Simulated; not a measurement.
The input, for the program:

```yaml
crystal:
  periodic: [false, false, false]
  atoms:
    - {symbol: Si, position_ang: [0.000000, 0.000000, 0.593067]}
    - {symbol: F, position_ang: [0.000000, 0.000000, -1.006354]}
    - {symbol: H, position_ang: [0.000000, 1.321394, 1.221565]}
    - {symbol: H, position_ang: [0.000000, -1.321394, 1.221565]}
basis:
  gaussian: {orbitals: cc-pVDZ}
total_charge: 1
magnetization: {spin_polarized: false, initial_magnetization: 2}
correlation: {method: sc_nevpt2, electrons: valence, active_space: {window: {electrons: 6, orbitals: 6}, states: [{multiplicity: 3, weights: [0.5, 1, 0.5, 1]}]}}
accuracy: high
```

```sh
$ dft run in.yaml --threads 1 --pin off --events-out ev --progress --plain --max-ram 2393MiB
```

Output:

```
858 factors; integrals over basis functions are off by at most 3.0e-9 eV
mean field evaluation 1: about -10578.8821 eV, gradient 5.9e1 eV
mean field evaluation 2: about -10578.9378 eV, gradient 5.9e1 eV
mean field evaluation 4: about -10584.7090 eV, gradient 2.2e1 eV
mean field evaluation 8: about -10585.7356 eV, gradient 7.4e-1 eV
mean field evaluation 16: about -10585.7371 eV, gradient 2.7e-4 eV
mean field evaluation 32: about -10585.7910 eV, gradient 3.1e-2 eV
mean field evaluation 64: about -10584.9101 eV, gradient 1.8e-5 eV
mean field evaluation 96: about -10582.3880 eV, gradient 2.3e-1 eV
mean field evaluation 128: about -10585.2714 eV, gradient 5.7e-1 eV
mean field evaluation 160: about -10584.9101 eV, gradient 3.2e-4 eV
mean field evaluation 192: about -10570.8473 eV, gradient 8.2e1 eV
mean field -10585.79096250 eV, -389.0206425652 hartree, gradient 2.8e-8 eV, S^2 2.000000; 15 other end points of the search recorded, 0 dependent functions left out
reference -10585.73707877 eV, -389.0186623745 hartree; 13, 11 occupied and 29, 31 virtual orbitals, 858 factors
state -10585.95773911 eV, -389.0267714925 hartree
state -10585.01998939 eV, -388.9923098259 hartree
state -10583.71786179 eV, -388.9444575192 hartree
state -10583.65335482 eV, -388.9420869316 hartree
state -10585.95773911 eV, -389.0267714925 hartree; corrected -10592.71639897 eV, -389.2751476610 hartree
state -10585.01998939 eV, -388.9923098259 hartree; corrected -10591.06122686 eV, -389.2143212081 hartree
state -10583.71786179 eV, -388.9444575192 hartree; corrected -10590.50616406 eV, -389.1939230265 hartree
state -10583.65335482 eV, -388.9420869316 hartree; corrected -10590.47842592 eV, -389.1929036685 hartree
state -10586.65235255 eV, -389.0522980654 hartree
state -10584.17609829 eV, -388.9612973998 hartree
state -10583.87816255 eV, -388.9503484636 hartree
state -10582.76265465 eV, -388.9093543043 hartree
state -10586.65235255 eV, -389.0522980654 hartree; corrected -10593.57333569 eV, -389.3066395048 hartree
state -10584.17609829 eV, -388.9612973998 hartree; corrected -10591.25974437 eV, -389.2216165919 hartree
state -10583.87816255 eV, -388.9503484636 hartree; corrected -10591.10100805 eV, -389.2157831399 hartree
state -10582.76265465 eV, -388.9093543043 hartree; corrected -10589.92266064 eV, -389.1724796712 hartree
state -10586.65235255 eV, -389.0522980654 hartree; corrected -10593.57333569 eV, -389.3066395048 hartree
state -10584.17609829 eV, -388.9612973998 hartree; corrected -10591.25974437 eV, -389.2216165919 hartree
state -10583.87816255 eV, -388.9503484636 hartree; corrected -10591.10100805 eV, -389.2157831399 hartree
state -10582.76265465 eV, -388.9093543043 hartree; corrected -10589.92266064 eV, -389.1724796712 hartree
state -10585.78723343 eV, -389.0205055241 hartree
state -10585.40660130 eV, -389.0065175515 hartree
state -10583.41087145 eV, -388.9331758324 hartree
state -10582.94402874 eV, -388.9160196789 hartree
state -10585.78723343 eV, -389.0205055241 hartree; corrected -10591.84542006 eV, -389.2431397767 hartree
state -10585.40660130 eV, -389.0065175515 hartree; corrected -10590.96065134 eV, -389.2106251257 hartree
state -10583.41087145 eV, -388.9331758324 hartree; corrected -10589.57908297 eV, -389.1598534247 hartree
state -10582.94402874 eV, -388.9160196789 hartree; corrected -10588.69445049 eV, -389.1273437805 hartree
state -10586.65235255 eV, -389.0522980654 hartree; corrected -10593.57333569 eV, -389.3066395048 hartree
state -10584.17609829 eV, -388.9612973998 hartree; corrected -10591.25974437 eV, -389.2216165919 hartree
state -10583.87816255 eV, -388.9503484636 hartree; corrected -10591.10100805 eV, -389.2157831399 hartree
state -10582.76265465 eV, -388.9093543043 hartree; corrected -10589.92266064 eV, -389.1724796712 hartree
state -10585.57502915 eV, -389.0127071607 hartree
state -10585.17296858 eV, -388.9979317072 hartree
state -10583.58496481 eV, -388.9395736452 hartree
state -10583.17287666 eV, -388.9244296850 hartree
state -10585.57502915 eV, -389.0127071607 hartree; corrected -10591.54727897 eV, -389.2321832934 hartree
state -10585.17296858 eV, -388.9979317072 hartree; corrected -10590.85388907 eV, -389.2067016846 hartree
state -10583.58496481 eV, -388.9395736452 hartree; corrected -10589.70514734 eV, -389.1644862046 hartree
state -10583.17287666 eV, -388.9244296850 hartree; corrected -10589.18281104 eV, -389.1452906997 hartree
state -10586.65235255 eV, -389.0522980654 hartree; corrected -10593.57333569 eV, -389.3066395048 hartree
state -10584.17609829 eV, -388.9612973998 hartree; corrected -10591.25974437 eV, -389.2216165919 hartree
state -10583.87816255 eV, -388.9503484636 hartree; corrected -10591.10100805 eV, -389.2157831399 hartree
state -10582.76265465 eV, -388.9093543043 hartree; corrected -10589.92266064 eV, -389.1724796712 hartree
WARN: the results are in doubt because another end's mean lies 0.436 eV lower, and its corrected mean 0.123 eV higher
Total energy: -10591.17319229 eV, -389.2184358618 hartree
In doubt: another end's mean lies 0.436 eV lower, and its corrected mean 0.123 eV higher
```

Natural occupations, averaged over the states: 1.9928 1.7009 1.2221 0.4663 0.3418 0.2761.

The total printed last is the weighted mean of the 4 states, 2.400 eV above the lowest of them, and is no single state's energy.

Ran on 1 thread of Arm Neoverse N1, shared host: 50 s wall, 0.21 GiB peak host memory.
